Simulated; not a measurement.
Nudged elastic band run: C$_{2}$H$_{4}$ClN

Input file:

```yaml
crystal:
  periodic: [false, false, false]
  atoms:
    - { symbol: C, position_ang: [0.026453, 1.059794, 0.248356] }
    - { symbol: "N", position_ang: [0.356076, -0.310575, 0.548761] }
    - { symbol: C, position_ang: [0.016957, -1.201778, -0.253129] }
    - { symbol: Cl, position_ang: [0.371604, -2.879411, 0.026965] }
    - { symbol: H, position_ang: [-0.518164, 1.19532, -0.705464] }
    - { symbol: H, position_ang: [-0.584684, 1.472731, 1.065329] }
    - { symbol: H, position_ang: [0.951185, 1.655754, 0.214451] }
    - { symbol: H, position_ang: [-0.527227, -1.048935, -1.201069] }
basis:
  gaussian: { orbitals: def2-SVP }
hamiltonian:
  xc: cam_b3lyp
neb:
  order_check: false
  images: 5
  f_tol: 0.03
  max_iterations: 60
  final_atoms:
    - { symbol: C, position_ang: [-0.06293562, 1.02415684, 0.07980059] }
    - { symbol: "N", position_ang: [0.11789303, -0.41597497, 0.09633694] }
    - { symbol: C, position_ang: [-0.32600057, -1.18151525, -0.86427947] }
    - { symbol: Cl, position_ang: [0.08693333, -2.85050943, -0.47920225] }
    - { symbol: H, position_ang: [-0.60290568, 1.28636296, -0.83705659] }
    - { symbol: H, position_ang: [-0.64587683, 1.35080893, 0.95393766] }
    - { symbol: H, position_ang: [0.91081175, 1.53633562, 0.09027568] }
    - { symbol: H, position_ang: [0.61428058, -0.8067647, 0.90438745] }
  initial_path:
    images:
      - { positions_ang: [[0.026453, 1.059794, 0.248356], [0.356076, -0.310575, 0.548761], [0.016957, -1.201778, -0.253129], [0.371604, -2.879411, 0.026965], [-0.518164, 1.19532, -0.705464], [-0.584684, 1.472731, 1.065329], [0.951185, 1.655754, 0.214451], [-0.527227, -1.048935, -1.201069]] }
      - { positions_ang: [[0.01267075, 1.06039422, 0.22746713], [0.31004605, -0.3127499, 0.46859251], [-0.12829862, -1.15206423, -0.35182545], [0.23480618, -2.83357007, -0.1457135], [-0.59885238, 1.24871358, -0.68277908], [-0.55176961, 1.47969939, 1.0858884], [0.9340316, 1.65462065, 0.14437039], [-0.12043397, -1.20214364, -0.80180039]] }
      - { positions_ang: [[-0.00111151, 1.06099445, 0.20657827], [0.26401611, -0.3149248, 0.38842401], [-0.27355424, -1.10235045, -0.45052189], [0.09800837, -2.78772913, -0.31839201], [-0.67954077, 1.30210715, -0.66009417], [-0.51885521, 1.48666778, 1.10644779], [0.91687819, 1.6534873, 0.07428978], [0.28635906, -1.35535229, -0.40253178]] }
      - { positions_ang: [[-0.01489376, 1.06159467, 0.1856894], [0.21798616, -0.31709971, 0.30825552], [-0.41880985, -1.05263668, -0.54921834], [-0.03878945, -2.7418882, -0.49107051], [-0.76022915, 1.35550073, -0.63740925], [-0.48594082, 1.49363618, 1.12700719], [0.89972479, 1.65235395, 0.00420917], [0.69315209, -1.50856093, -0.00326317]] }
      - { positions_ang: [[-0.03090771, 1.04911539, 0.15039313], [0.18462179, -0.35005813, 0.23761599], [-0.38787343, -1.0955962, -0.65423872], [0.00311814, -2.77809528, -0.48711443], [-0.707788, 1.3324548, -0.70395836], [-0.53925282, 1.4460271, 1.06931734], [0.90342044, 1.61368117, 0.032898], [0.66686159, -1.27462886, 0.29928703]] }
      - { positions_ang: [[-0.04692167, 1.03663612, 0.11509686], [0.15125741, -0.38301655, 0.16697647], [-0.356937, -1.13855572, -0.75925909], [0.04502574, -2.81430236, -0.48315834], [-0.65534684, 1.30940888, -0.77050748], [-0.59256483, 1.39841801, 1.0116275], [0.9071161, 1.57500839, 0.06158684], [0.64057109, -1.04069678, 0.60183724]] }
      - { positions_ang: [[-0.06293562, 1.02415684, 0.07980059], [0.11789303, -0.41597497, 0.09633694], [-0.32600057, -1.18151525, -0.86427947], [0.08693333, -2.85050943, -0.47920225], [-0.60290568, 1.28636296, -0.83705659], [-0.64587683, 1.35080893, 0.95393766], [0.91081175, 1.53633562, 0.09027568], [0.61428058, -0.8067647, 0.90438745]] }
```

Run as:

```bash
$ dft run input.yaml --threads 2 --pin off --max-ram 3072MiB --backend cpu --events-out ev --progress --plain --runs-dir out
```

Output, in part (warnings, iteration lines):

```
NEB end point (image 0): max|allowed force component| = 5.915e-3 eV/Å (the criterion of neb.relax_end_points is 1.000e-2)
NEB end point (image 6): max|allowed force component| = 6.480e-3 eV/Å (the criterion of neb.relax_end_points is 1.000e-2)
NEB iter   1: max|band force component| = 2.019e2 eV/Å  barrier→ = 36.0364 eV  barrier← = 34.9165 eV  Δτ_max = 0.2000 Å  (199 SCF iters)
NEB iter   2: max|band force component| = 1.024e2 eV/Å  barrier→ = 18.6457 eV  barrier← = 17.5258 eV  Δτ_max = 0.1999 Å  (174 SCF iters)
NEB iter   3: max|band force component| = 5.017e1 eV/Å  barrier→ = 9.2520 eV  barrier← = 8.1320 eV  Δτ_max = 0.1951 Å  (177 SCF iters)
NEB iter   4: max|band force component| = 2.665e1 eV/Å  barrier→ = 4.6708 eV  barrier← = 3.5509 eV  Δτ_max = 0.1987 Å  (182 SCF iters)
NEB iter   5: max|band force component| = 9.816e0 eV/Å  barrier→ = 3.9167 eV  barrier← = 2.7967 eV  Δτ_max = 0.2000 Å  (169 SCF iters)
NEB iter   6: max|band force component| = 4.314e0 eV/Å  barrier→ = 3.5654 eV  barrier← = 2.4455 eV  Δτ_max = 0.1989 Å  (176 SCF iters)
NEB iter   7: max|band force component| = 7.534e0 eV/Å  barrier→ = 3.1241 eV  barrier← = 2.0041 eV  Δτ_max = 0.0998 Å  (177 SCF iters)
NEB iter   8: max|band force component| = 3.149e0 eV/Å  barrier→ = 3.1596 eV  barrier← = 2.0397 eV  Δτ_max = 0.1982 Å  (167 SCF iters)
NEB iter   9: max|band force component| = 1.554e0 eV/Å  barrier→ = 2.3636 eV  barrier← = 1.2437 eV  Δτ_max = 0.2000 Å  (168 SCF iters)
NEB iter  10: max|band force component| = 1.068e0 eV/Å  barrier→ = 1.8175 eV  barrier← = 0.6975 eV  Δτ_max = 0.2000 Å  (169 SCF iters)
NEB iter  11: max|band force component| = 3.366e0 eV/Å  barrier→ = 1.6374 eV  barrier← = 0.5175 eV  Δτ_max = 0.0986 Å  (164 SCF iters)
NEB iter  12: max|band force component| = 1.221e0 eV/Å  barrier→ = 1.2223 eV  barrier← = 0.1023 eV  Δτ_max = 0.2000 Å  (160 SCF iters)
NEB iter  13: max|band force component| = 8.403e-1 eV/Å  barrier→ = 1.1953 eV  barrier← = 0.0753 eV  Δτ_max = 0.1990 Å  (175 SCF iters)
NEB iter  14: max|band force component| = 1.188e0 eV/Å  barrier→ = 1.2114 eV  barrier← = 0.0914 eV  Δτ_max = 0.1003 Å  (175 SCF iters)
NEB iter  15: max|band force component| = 1.479e0 eV/Å  barrier→ = 1.2633 eV  barrier← = 0.1433 eV  Δτ_max = 0.1006 Å  (161 SCF iters)
NEB iter  16: max|band force component| = 1.587e0 eV/Å  barrier→ = 1.2438 eV  barrier← = 0.1239 eV  Δτ_max = 0.2000 Å  (155 SCF iters)
NEB iter  17: max|band force component| = 1.821e0 eV/Å  barrier→ = 1.2700 eV  barrier← = 0.1501 eV  Δτ_max = 0.1998 Å  (160 SCF iters)
NEB iter  18: max|band force component| = 3.017e0 eV/Å  barrier→ = 1.3496 eV  barrier← = 0.2296 eV  Δτ_max = 0.0999 Å  (165 SCF iters)
NEB iter  19: max|band force component| = 2.612e0 eV/Å  barrier→ = 1.3376 eV  barrier← = 0.2176 eV  Δτ_max = 0.1985 Å  (162 SCF iters)
NEB iter  20: max|band force component| = 3.115e0 eV/Å  barrier→ = 1.4043 eV  barrier← = 0.2843 eV  Δτ_max = 0.1982 Å  (159 SCF iters)
NEB iter  21: max|band force component| = 3.204e0 eV/Å  barrier→ = 1.4508 eV  barrier← = 0.3309 eV  Δτ_max = 0.1996 Å  (160 SCF iters)
NEB iter  22: max|band force component| = 3.659e0 eV/Å  barrier→ = 1.5158 eV  barrier← = 0.3958 eV  Δτ_max = 0.1994 Å  (170 SCF iters)
NEB iter  23: max|band force component| = 3.624e0 eV/Å  barrier→ = 1.6312 eV  barrier← = 0.5113 eV  Δτ_max = 0.2000 Å  (169 SCF iters)
NEB iter  24: max|band force component| = 3.390e0 eV/Å  barrier→ = 1.7130 eV  barrier← = 0.5931 eV  Δτ_max = 0.1996 Å  (168 SCF iters)
NEB iter  25: max|band force component| = 2.911e0 eV/Å  barrier→ = 1.7060 eV  barrier← = 0.5861 eV  Δτ_max = 0.1994 Å  (170 SCF iters)
NEB iter  26: max|band force component| = 3.343e0 eV/Å  barrier→ = 1.7115 eV  barrier← = 0.5916 eV  Δτ_max = 0.1999 Å  (169 SCF iters)
NEB iter  27: max|band force component| = 3.378e0 eV/Å  barrier→ = 1.9015 eV  barrier← = 0.7816 eV  Δτ_max = 0.2000 Å  (168 SCF iters)
NEB iter  28: max|band force component| = 2.285e0 eV/Å  barrier→ = 2.2094 eV  barrier← = 1.0894 eV  Δτ_max = 0.2000 Å  (160 SCF iters)
NEB iter  29: max|band force component| = 2.708e0 eV/Å  barrier→ = 2.8488 eV  barrier← = 1.7289 eV  Δτ_max = 0.2000 Å  (169 SCF iters)
NEB iter  30: max|band force component| = 2.990e0 eV/Å  barrier→ = 3.4721 eV  barrier← = 2.3521 eV  Δτ_max = 0.2000 Å  (161 SCF iters)
NEB iter  31: max|band force component| = 3.439e0 eV/Å  barrier→ = 3.9738 eV  barrier← = 2.8539 eV  Δτ_max = 0.1919 Å  (162 SCF iters)
NEB iter  32: max|band force component| = 4.115e0 eV/Å  barrier→ = 3.9366 eV  barrier← = 2.8166 eV  Δτ_max = 0.1970 Å  (162 SCF iters)
NEB iter  33: max|band force component| = 4.026e0 eV/Å  barrier→ = 3.4812 eV  barrier← = 2.3612 eV  Δτ_max = 0.1952 Å  (163 SCF iters)
NEB iter  34: max|band force component| = 2.713e0 eV/Å  barrier→ = 3.3436 eV  barrier← = 2.2236 eV  Δτ_max = 0.2000 Å  (163 SCF iters)
NEB iter  35: max|band force component| = 2.476e0 eV/Å  barrier→ = 3.4556 eV  barrier← = 2.3357 eV  Δτ_max = 0.1948 Å  (168 SCF iters)
NEB iter  36: max|band force component| = 2.380e0 eV/Å  barrier→ = 3.5981 eV  barrier← = 2.4781 eV  Δτ_max = 0.1993 Å  (166 SCF iters)
NEB iter  37: max|band force component| = 2.555e0 eV/Å  barrier→ = 4.3781 eV  barrier← = 3.2581 eV  Δτ_max = 0.1003 Å  (173 SCF iters)
NEB iter  38: max|band force component| = 2.750e0 eV/Å  barrier→ = 4.0002 eV  barrier← = 2.8803 eV  Δτ_max = 0.0501 Å  (168 SCF iters)
NEB iter  39: max|band force component| = 2.832e0 eV/Å  barrier→ = 4.0661 eV  barrier← = 2.9461 eV  Δτ_max = 0.1001 Å  (165 SCF iters)
NEB iter  40: max|band force component| = 2.618e0 eV/Å  barrier→ = 3.5448 eV  barrier← = 2.4248 eV  Δτ_max = 0.0999 Å  (164 SCF iters)
NEB iter  41: max|band force component| = 2.501e0 eV/Å  barrier→ = 2.9850 eV  barrier← = 1.8651 eV  Δτ_max = 0.1996 Å  (161 SCF iters)
NEB iter  42: max|band force component| = 1.437e0 eV/Å  barrier→ = 1.6849 eV  barrier← = 0.5650 eV  Δτ_max = 0.2000 Å  (161 SCF iters)
NEB iter  43: max|band force component| = 4.009e0 eV/Å  barrier→ = 1.1401 eV  barrier← = 0.0201 eV  Δτ_max = 0.1008 Å  (153 SCF iters)
NEB iter  44: max|band force component| = 9.834e-1 eV/Å  barrier→ = 1.1424 eV  barrier← = 0.0224 eV  Δτ_max = 0.2000 Å  (159 SCF iters)
NEB iter  45: max|band force component| = 1.014e0 eV/Å  barrier→ = 1.1264 eV  barrier← = 0.0065 eV  Δτ_max = 0.0998 Å  (159 SCF iters)
NEB iter  46: max|band force component| = 6.910e-1 eV/Å  barrier→ = 1.1209 eV  barrier← = 0.0009 eV  Δτ_max = 0.0994 Å  (158 SCF iters)
NEB iter  47: max|band force component| = 1.071e0 eV/Å  barrier→ = 1.1210 eV  barrier← = 0.0011 eV  Δτ_max = 0.0498 Å  (159 SCF iters)
NEB iter  48: max|band force component| = 6.894e-1 eV/Å  barrier→ = 1.1243 eV  barrier← = 0.0044 eV  Δτ_max = 0.0499 Å  (155 SCF iters)
NEB iter  49: max|band force component| = 5.575e-1 eV/Å  barrier→ = 1.1200 eV  barrier← = 0.0000 eV  Δτ_max = 0.0998 Å  (155 SCF iters)
NEB iter  50: max|band force component| = 6.685e-1 eV/Å  barrier→ = 1.3536 eV  barrier← = 0.2337 eV  Δτ_max = 0.1982 Å  (155 SCF iters)
NEB iter  51: max|band force component| = 9.557e-1 eV/Å  barrier→ = 1.4296 eV  barrier← = 0.3097 eV  Δτ_max = 0.1007 Å  (165 SCF iters)
NEB iter  52: max|band force component| = 1.255e0 eV/Å  barrier→ = 1.5849 eV  barrier← = 0.4649 eV  Δτ_max = 0.1006 Å  (162 SCF iters)
NEB iter  53: max|band force component| = 1.368e0 eV/Å  barrier→ = 1.6794 eV  barrier← = 0.5595 eV  Δτ_max = 0.1996 Å  (161 SCF iters)
NEB iter  54: max|band force component| = 1.647e0 eV/Å  barrier→ = 1.8745 eV  barrier← = 0.7546 eV  Δτ_max = 0.2000 Å  (166 SCF iters)
NEB iter  55: max|band force component| = 2.079e0 eV/Å  barrier→ = 2.0434 eV  barrier← = 0.9235 eV  Δτ_max = 0.1951 Å  (167 SCF iters)
NEB iter  56: max|band force component| = 2.350e0 eV/Å  barrier→ = 2.0135 eV  barrier← = 0.8936 eV  Δτ_max = 0.2000 Å  (162 SCF iters)
NEB iter  57: max|band force component| = 2.344e0 eV/Å  barrier→ = 1.9104 eV  barrier← = 0.7905 eV  Δτ_max = 0.2000 Å  (172 SCF iters)
NEB iter  58: max|band force component| = 1.572e0 eV/Å  barrier→ = 1.6918 eV  barrier← = 0.5718 eV  Δτ_max = 0.2000 Å  (166 SCF iters)
NEB iter  59: max|band force component| = 1.432e0 eV/Å  barrier→ = 1.6866 eV  barrier← = 0.5667 eV  Δτ_max = 0.1022 Å  (165 SCF iters)
NEB iter  60: max|band force component| = 1.340e0 eV/Å  barrier→ = 1.4521 eV  barrier← = 0.3322 eV  Δτ_max = 0.1992 Å  (161 SCF iters)
Error: NEB band did not converge after 60 iterations: max|band force component| = 1.34e0 eV/Å (threshold 3.0e-2); raise `neb.max_iterations` in a new run, which can start from the last band evaluated (`neb.initial_path`, with `crystal.atoms` and `neb.final_atoms` set to its first and last images), …
```

The run ended unconverged. The band didn't meet its force threshold, so its energies are provisional: the largest band force was still 1.34 eV/Å, and over the last iterations the top moved between 1.45 and 1.69 eV. Neighbouring images lie up to 3.0 Å apart, so the band is torn or far too coarse. The orbitals stay closed-shell, which can raise the energy where a bond breaks towards radicals; this wasn't checked here.

Final band (atoms are numbered from 1 in the order of the input):

```tsv
image	path coordinate (Å)	energy (eV)	C3–H8 (Å)	N2–H8 (Å)
0	0.00	0.00	1.10	2.09
1	2.98	0.08	1.10	2.10
2	5.94	0.83	1.12	2.02
3	8.84	0.73	2.75	2.55
4	11.76	1.45	2.13	1.10
5	14.54	1.24	1.97	1.01
6	17.15	1.12	2.04	1.03
```

Run time: 3.3 min on 2 threads of AMD EPYC 9R45 (Zen 5), with other jobs on the host, peak memory 0.19 GiB.
